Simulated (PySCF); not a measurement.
# One shape, several levels: CH2O2 (formic acid)

We compute a comparison of 6 runs (BLYP/cc-pVTZ, PBE0/cc-pVTZ, r2SCAN/cc-pVTZ, revPBE/cc-pVTZ, wB97M-V/cc-pVTZ, wB97X/cc-pVTZ) of CH2O2 (formic acid). Input form: a Python script.

The calculation is run with PySCF 2.14.0.

### 1 Starting point

CH2O2: 5 atoms, total charge 0, spin state singlet. SMILES: `O=CO`. Geometry: relaxed at PBE0-D4/def2-TZVP. This is one conformer, not always the lowest.

Bond lengths: O1–C2 1.194 Å, C2–O3 1.335 Å, C2–H4 1.099 Å, O3–H5 0.969 Å. Angles: O1–C2–O3 125.1°, O1–C2–H4 125.1°, O3–C2–H4 109.8°, C2–O3–H5 107.3°.

### 2 A single-point energy at BLYP/cc-pVTZ (run 1)

The input, input.py:

```python
from pyscf import gto, dft

molecule = gto.M(
    atom='''
O     -0.731570    -0.804494     2.277706
C     -0.436300    -0.656170     0.045372
O      0.863567     1.158988    -1.130113
H     -1.193872    -1.993718    -1.351268
H      1.498156     2.295375     0.158302
''',
    unit='bohr',
    max_memory=1860,
    basis='cc-pvtz',
    verbose=3,
)

ks = dft.RKS(molecule, xc='blyp')
ks.conv_tol = 1e-10
ks.grids.level = 5
ks.kernel()
if not ks.converged:
    ks = ks.newton().run(ks.mo_coeff, ks.mo_occ)

etot = ks.e_tot
print('E(%s) = %.9f' % ('BLYP', etot))
```

Run with:

```
$ OMP_NUM_THREADS=1 python input.py
```

Output:

```text
converged SCF energy = -189.807698561889
E(BLYP) = -189.807698562
```

It took 16 s on 1 thread of Arm Neoverse V1, shared host; peak memory 0.62 GiB.

### 3 The energy at PBE0/cc-pVTZ (run 2)

The input, job.py:

```python
# O=CO
from pyscf import gto, dft

mol = gto.M(
    atom='''
O     -0.387130    -0.425720     1.205310
C     -0.230880    -0.347230     0.024010
O      0.456980     0.613310    -0.598030
H     -0.631770    -1.055030    -0.715060
H      0.792790     1.214660     0.083770
''',
    max_memory=1860,
    basis='cc-pvtz',
    charge=0,
    verbose=3,
)

mf = dft.RKS(mol)
mf.xc = 'pbe0'
mf.grids.level = 5
mf.conv_tol = 1e-10
mf.kernel()
if not mf.converged:
    mf = mf.newton().run(mf.mo_coeff, mf.mo_occ)

etot = mf.e_tot
print(f'total energy: {etot:.8f} hartree')
```

Run with:

```
$ OMP_NUM_THREADS=1 python job.py
```

Output:

```text
converged SCF energy = -189.632048597804
total energy: -189.63204860 hartree
```

Run time: 17 s. Hardware: 1 thread of Arm Neoverse V1, shared host; peak memory 0.62 GiB.

Runs 3 to 4 aren't shown in full; the table further down has their settings and results.

### 4 A single-point energy at wB97M-V/cc-pVTZ (run 5)

The input, input.py:

```python
# O=CO
from pyscf import gto, dft

mol = gto.M(
    atom='''
O     -0.387130    -0.425720     1.205310
C     -0.230880    -0.347230     0.024010
O      0.456980     0.613310    -0.598030
H     -0.631770    -1.055030    -0.715060
H      0.792790     1.214660     0.083770
''',
    max_memory=1860,
    basis='cc-pvtz',
    verbose=4,
)

mf = dft.RKS(mol)
mf.xc = 'wb97m-v'
mf.conv_tol = 1e-10
mf.nlcgrids.level = 1
mf.grids.level = 5
mf.kernel()
if not mf.converged:
    mf = mf.newton().run(mf.mo_coeff, mf.mo_occ)

e_tot = mf.e_tot
print(f'total energy: {e_tot:.8f} hartree')
```

Run with:

```
$ OMP_NUM_THREADS=1 python input.py
```

Output:

```text
PySCF version 2.14.0

[... 85 lines left out ...]
converged SCF energy = -189.779065157916
total energy: -189.77906516 hartree
```

It took 72 s on 1 thread of Arm Neoverse V1, shared host; peak memory 0.69 GiB.

### 5 The energy at wB97X/cc-pVTZ (run 6)

The input, run.py:

```python
# O=CO
from pyscf import gto, dft

mol = gto.M(
    atom='''
O   -0.387130  -0.425720   1.205310
C   -0.230880  -0.347230   0.024010
O    0.456980   0.613310  -0.598030
H   -0.631770  -1.055030  -0.715060
H    0.792790   1.214660   0.083770
''',
    verbose=3,
    max_memory=1860,
    charge=0,
    basis='cc-pvtz',
)

mf = dft.RKS(mol)
mf.xc = 'wb97x'
mf.conv_tol = 1e-10
mf.grids.level = 5
mf.kernel()
if not mf.converged:
    mf = mf.newton().run(mf.mo_coeff, mf.mo_occ)

e_tot = mf.e_tot
print('E(%s) = %.9f' % ('WB97X', e_tot))
```

Run with:

```
$ OMP_NUM_THREADS=1 python run.py
```

Output:

```text
converged SCF energy = -189.788003427836
E(WB97X) = -189.788003428
```

Run time: 29 s. Hardware: 1 thread of Arm Neoverse V1, shared host; peak memory 0.62 GiB.

### 6 The series

```
run            level  nlc grid  energy (Eh)  dipole moment (D)  HOMO energy (eV)  LUMO energy (eV)  wall time
  1     BLYP/cc-pVTZ         –  -189.807699               1.49             -6.69             -1.09       16 s
  2     PBE0/cc-pVTZ         –  -189.632049               1.55             -8.47              0.02       17 s
  3   r2SCAN/cc-pVTZ         –  -189.743828               1.56             -7.11             -0.92       36 s
  4   revPBE/cc-pVTZ         –  -189.783801               1.50             -6.68             -1.07       17 s
  5  wB97M-V/cc-pVTZ         1  -189.779065               1.53            -10.90              2.43       72 s
  6    wB97X/cc-pVTZ         –  -189.788003               1.56            -10.96              2.46       29 s
```

### 7 Results

| quantity | value |
| --- | --- |
| run 6: total energy | -189.78800 Eh |
| run 6: dipole moment | 1.56 D |
| run 6: HOMO energy | -10.96 eV |
| run 6: LUMO energy | 2.46 eV |
| run 6: HOMO–LUMO gap | 13.42 eV |

In words: The dipole moment (its size) runs from 1.49 D (BLYP/cc-pVTZ) to 1.56 D (wB97X/cc-pVTZ). The HOMO–LUMO gap runs from 5.60 eV (BLYP/cc-pVTZ) to 13.42 eV (wB97X/cc-pVTZ). Totals of different functionals can't be ranked against each other. All runs together took 3.1 min, the longest 72 s.
